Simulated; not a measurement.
C₂H₃F₂N (`N=CC(F)F`). The species carries charge 0 and has multiplicity 1.

Cartesian coordinates in Å:
```
N 0.3018 -1.2273 0.9107
C 0.2461 -0.5151 -0.1253
C -0.3524 0.8585 -0.0349
F 0.5665 1.7743 -0.4317
F -1.4018 0.9466 -0.8903
H 0.7277 -2.1333 0.7175
H 0.6004 -0.8002 -1.1229
H -0.6883 1.0966 0.9769
```

Task: List the harmonic frequencies (cm⁻¹, unscaled) at PBE0-D4/def2-TZVP. (Best estimate.)

Result: The calculation gave: 97, 328, 371, 442, 625, 826, 1038, 1108, 1137, 1152, 1246, 1350, 1369, 1427, 1772, 3067, 3118, 3489.

Task: Is this a minimum?

Result: Yes, all 18 modes are real.

Task: Give the ideal-gas thermochemistry at 298.15 K and 1 bar (rigid rotor, harmonic oscillator; point group Cs, symmetry number 1).

Result: Zero-point energy 143.3 kJ/mol; H(298) − E = 158.7 kJ/mol; entropy 301.9 J/(mol·K), of which translation 163.4, rotation 106.7, vibration 31.8; G(298) − E = 68.7 kJ/mol. Modes under 100 cm⁻¹ are hindered rotations or soft bends, so the harmonic entropy is rough.

Wall times of runs on this molecule (8 atoms): PBE0-D4/def2-TZVP relaxation, 19 s; PBE0-D4/def2-TZVP vibrational analysis, 95 s. They ran on 2 threads of Arm Neoverse V2. The hosts were shared with other jobs. The program was a development build.
